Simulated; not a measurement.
Program: an electronic-structure code.

The input (input.yaml):

```yaml
crystal:
  periodic: [false, false, false]
  atoms:
    - { symbol: C, position_ang: [-1.367995, -1.588329, -0.682275] }
    - { symbol: S, position_ang: [-1.444913, 0.109122, -0.055939] }
    - { symbol: C, position_ang: [0.314221, 0.649204, -0.128338] }
    - { symbol: C, position_ang: [1.197594, -0.046366, 0.886188] }
    - { symbol: "N", position_ang: [0.386639, 2.057994, 0.018811] }
    - { symbol: F, position_ang: [0.781118, 0.337028, -1.368139] }
    - { symbol: H, position_ang: [-2.398633, -1.919903, -0.796344] }
    - { symbol: H, position_ang: [-0.862434, -2.257178, 0.011697] }
    - { symbol: H, position_ang: [-0.876735, -1.611291, -1.65144] }
    - { symbol: H, position_ang: [1.190412, -1.12253, 0.726242] }
    - { symbol: H, position_ang: [0.853613, 0.156536, 1.899268] }
    - { symbol: H, position_ang: [2.217863, 0.318183, 0.766906] }
    - { symbol: H, position_ang: [-0.274265, 2.534916, -0.567031] }
    - { symbol: H, position_ang: [-1.217995, -1.488329, -0.682275] }
basis:
  gaussian: { orbitals: def2-SVP }
hamiltonian:
  xc: hf
neb:
  order_check: false
  images: 7
  f_tol: 0.05
  max_iterations: 8
  initial_path: idpp
  max_displacement: 0.5
  optimiser: lbfgs
  final_atoms:
    - { symbol: C, position_ang: [-1.38175042, -1.59669433, -0.70046039] }
    - { symbol: S, position_ang: [-1.49950531, -0.02296183, 0.18593899] }
    - { symbol: C, position_ang: [0.19842094, 0.63189619, 0.00763482] }
    - { symbol: C, position_ang: [1.20772864, -0.03365587, 0.9202116] }
    - { symbol: "N", position_ang: [0.1135941, 2.01561651, 0.25790207] }
    - { symbol: F, position_ang: [0.61242559, 0.3836818, -1.28523568] }
    - { symbol: H, position_ang: [-2.38018973, -2.03096541, -0.67297232] }
    - { symbol: H, position_ang: [-0.69090323, -2.28558746, -0.21697973] }
    - { symbol: H, position_ang: [-1.08694862, -1.43700878, -1.73400326] }
    - { symbol: H, position_ang: [1.26421362, -1.10104606, 0.71689557] }
    - { symbol: H, position_ang: [0.92914023, 0.12017009, 1.95964454] }
    - { symbol: H, position_ang: [2.19623636, 0.39548715, 0.74164692] }
    - { symbol: H, position_ang: [1.01412744, 2.45826928, 0.22971902] }
    - { symbol: H, position_ang: [-0.50958961, 2.47359872, -0.38124415] }
```

Command:

```bash
$ dft run input.yaml --threads 2 --pin off --max-ram 3072MiB --backend cpu --events-out ev --progress --plain --runs-dir out
```

Q: What happens when this is run, and what is wrong with the input?

A: The last atom was typed 0.18 Å from the first. The program accepted the input, but its numbers aren't properties of this system. The calculation hadn't finished when its time ran out.

```
WARN: NEB end point (image 0): max|allowed force component| = 1.648e3 eV/Å (the criterion of neb.relax_end_points is 1.000e-2). That is over neb.f_tol: it is no minimum, so the barrier can be far off. Relax it first
NEB end point (image 8): max|allowed force component| = 1.392e-2 eV/Å (the criterion of neb.relax_end_points is 1.000e-2)
NEB iter   1: max|band force component| = 5.371e1 eV/Å  barrier→ = 0.0000 eV  barrier← = 239.0032 eV  Δτ_max = 0.5000 Å  (456 SCF iters)
NEB iter   2: max|band force component| = 1.000e1 eV/Å  barrier→ = 0.0000 eV  barrier← = 239.0032 eV  Δτ_max = 0.0858 Å  (310 SCF iters)
NEB iter   3: max|band force component| = 6.991e0 eV/Å  barrier→ = 0.0000 eV  barrier← = 239.0032 eV  Δτ_max = 0.3195 Å  (294 SCF iters)
NEB iter   4: max|band force component| = 7.674e0 eV/Å  barrier→ = 0.0000 eV  barrier← = 239.0032 eV  Δτ_max = 0.1290 Å  (294 SCF iters)
NEB iter   5: max|band force component| = 5.125e0 eV/Å  barrier→ = 0.0000 eV  barrier← = 239.0032 eV  Δτ_max = 0.0606 Å  (268 SCF iters)
NEB iter   6: max|band force component| = 5.340e0 eV/Å  barrier→ = 0.0000 eV  barrier← = 239.0032 eV  Δτ_max = 0.0809 Å  (267 SCF iters)
Error: SIGTERM received: run cancelled behind 476 evaluations of the mean field
```

The run behind this (14 atoms in its input) was stopped at its time limit after 90 s of wall time on 2 threads of Arm Neoverse V2, with a peak memory of 0.31 GiB. The host was shared with other jobs. The program was a development build.
